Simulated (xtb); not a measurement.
**C4H5Cl (SMILES CC1=CC1Cl): GFN2-xTB**

We compute a geometry optimisation of C4H5Cl. 

Program for the calculation: xtb 6.7.1 later snapshot.

2 further runs of the same task are left out: 2 set aside as unsound or not needed.

## 1. The system as given

C4H5Cl has 10 atoms, charge 0, and is taken as a singlet. SMILES: `CC1=CC1Cl`. All atoms were displaced at random from a relaxed shape. The run starts from this shape.

Bond lengths: C1–C2 1.464 Å, C2–C3 1.328 Å, C2–C4 1.457 Å, C3–C4 1.399 Å, C4–Cl5 1.798 Å, C1–H6 1.218 Å, C1–H7 1.037 Å, C1–H8 1.053 Å, C3–H9 0.950 Å, C4–H10 1.188 Å. Some angles: C1–C2–C3 154.5°, C1–C2–C4 145.4°, C3–C2–C4 60.1°, C2–C3–C4 64.5°, C2–C4–C3 55.4°, C2–C4–Cl5 123.0°, C3–C4–Cl5 121.5°, C2–C1–H6 109.6°, C2–C1–H7 105.5°, C2–C1–H8 111.5°.

## 2. A structure relaxation at GFN2-xTB

detailed.inp reads:

```
$opt
   hessian=lindh-d2
$end
```

geom.xyz reads:

```xyz
10
C4H5Cl
C     -1.13891000    -0.54347000     0.86674000
C      0.06659000    -0.24168000     0.09324000
C      1.18161000    -0.55229000    -0.55848000
C      0.82945000     0.80149000    -0.58002000
Cl     0.27138000     1.60354000    -2.08982000
H     -1.76271000     0.48252000     1.06894000
H     -1.73247000    -1.11827000     0.24046000
H     -0.90235000    -0.97672000     1.79731000
H      1.71474000    -1.28776000    -0.83603000
H      1.45136000     1.62661000     0.00720000
```

On the command line:

```sh
$ xtb geom.xyz -o normal --input detailed.inp | tee geom.out
```

The log of the run:

```text
* xtb version 6.7.1
[...]
          :  # basis functions                  31          :
[...]
          :  # electrons                        28          :
[...]
          :  Hamiltonian                  GFN2-xTB          :
[...]
          :  net charge                          0          :
          :  unpaired electrons                  0          :
[...]
   *** convergence criteria satisfied after 13 iterations ***
[...]
   *** GEOMETRY OPTIMIZATION CONVERGED AFTER 9 ITERATIONS ***
[...]
   *** convergence criteria satisfied after 3 iterations ***
[...]
         ::                     SUMMARY                     ::
         :::::::::::::::::::::::::::::::::::::::::::::::::::::
         :: total energy             -15.573880614099 Eh    ::
         :: gradient norm              0.000684072948 Eh/a0 ::
         :: HOMO-LUMO gap              4.482266876982 eV    ::
         ::.................................................::
         :: SCC energy               -15.781140776835 Eh    ::
         :: -> isotropic ES            0.009347876828 Eh    ::
         :: -> anisotropic ES         -0.001233180276 Eh    ::
         :: -> anisotropic XC          0.009187949224 Eh    ::
         :: -> dispersion             -0.005544446865 Eh    ::
         :: repulsion energy           0.207260162736 Eh    ::
         :: add. restraining           0.000000000000 Eh    ::
         :: total charge               0.000000000000 e     ::
         :::::::::::::::::::::::::::::::::::::::::::::::::::::
[...]
        14        2.0000           -0.3933012             -10.7023 (HOMO)
        15                         -0.2285809              -6.2200 (LUMO)
[...]
     #   Z          covCN         q      C6AA      α(0)
     1   6          3.753    -0.105    22.564     6.774
     2   6          2.946     0.029    27.345     8.577
     3   6          2.895    -0.052    29.288     8.873
     4   6          3.768     0.061    19.595     6.309
     5  17          0.905    -0.255   107.217    15.841
     6   1          0.925     0.067     2.120     2.277
     7   1          0.925     0.072     2.060     2.245
     8   1          0.925     0.067     2.115     2.274
     9   1          0.927     0.071     2.069     2.249
    10   1          0.926     0.043     2.406     2.425
[...]
molecular dipole:
                 x           y           z       tot (Debye)
 q only:       -0.115      -0.802       1.104
   full:       -0.070      -0.767       1.020       3.248
molecular quadrupole (traceless):
[...]
          | TOTAL ENERGY              -15.573880614099 Eh   |
          | GRADIENT NORM               0.000684072948 Eh/α |
          | HOMO-LUMO GAP               4.482266876982 eV   |
           -------------------------------------------------
[...]
```

Standard error:

```text
normal termination of xtb
```

It also wrote xtbopt.xyz:

```text
10
 energy: -15.573880614099 gnorm: 0.000684072948 xtb: 6.7.1
C           -1.16249166487356       -0.48139247946141        0.84520538276529
C            0.06197950615652       -0.20550022572512        0.08991091194182
C            1.15430363392034       -0.58311341000859       -0.52395972315255
C            0.85565352151733        0.86797643269942       -0.55678775732475
Cl           0.24545804218769        1.60026304313953       -2.07754652308545
H           -1.69342529292015        0.44139971266206        1.06561653766370
H           -1.81429465090974       -1.13813890521765        0.26959069796552
H           -0.91524818916486       -0.98557071791906        1.77931065127370
H            1.82211081511660       -1.33307771655462       -0.86582361652467
H            1.42464427896983        1.61112426638544       -0.01597656152261
```

Wall time 0.05 s (1 thread of Arm Neoverse V2, shared host).

Steps, from the record of the run:

```tsv
step	energy from the first frame kept (eV)
0	0.0000
1	-0.7593
2	-0.8708
3	-0.8817
4	-0.8870
5	-0.8909
6	-0.8930
7	-0.8936
8	-0.8937
```

After the run. Bond lengths: C1–C2 1.465 Å, C2–C3 1.309 Å, C2–C4 1.483 Å, C3–C4 1.482 Å, C4–Cl5 1.795 Å, C1–H6 1.087 Å, C1–H7 1.090 Å, C1–H8 1.090 Å, C3–H9 1.061 Å, C4–H10 1.081 Å. Some angles: C1–C2–C3 152.3°, C1–C2–C4 143.9°, C3–C2–C4 63.8°, C2–C3–C4 63.9°, C2–C4–C3 52.4°, C2–C4–Cl5 118.9°, C3–C4–Cl5 119.1°, C2–C1–H6 110.7°, C2–C1–H7 109.9°, C2–C1–H8 109.8°.

## 3. Outcome

Level: GFN2-xTB.

| quantity | value |
| --- | --- |
| total energy at the end | -15.57388 Eh |
| dipole moment | 3.25 D |
| HOMO energy | -10.70 eV |
| LUMO energy | -6.22 eV |
| HOMO–LUMO gap | 4.48 eV |
| dispersion energy | -14.56 kJ/mol |
| mean polarisability (D4 model) | 57.8 bohr³ |

In words: At the final geometry: Bond lengths: C1–C2 1.465 Å, C2–C3 1.309 Å, C2–C4 1.483 Å, C3–C4 1.482 Å, C4–Cl5 1.795 Å, C1–H6 1.087 Å, C1–H7 1.090 Å, C1–H8 1.090 Å, C3–H9 1.061 Å, C4–H10 1.081 Å. Some angles: C1–C2–C3 152.3°, C1–C2–C4 143.9°, C3–C2–C4 63.8°, C2–C3–C4 63.9°, C2–C4–C3 52.4°, C2–C4–Cl5 118.9°, C3–C4–Cl5 119.1°, C2–C1–H6 110.7°, C2–C1–H7 109.9°, C2–C1–H8 109.8°. The optimisation took 9 steps and changed the energy by -0.894 eV.
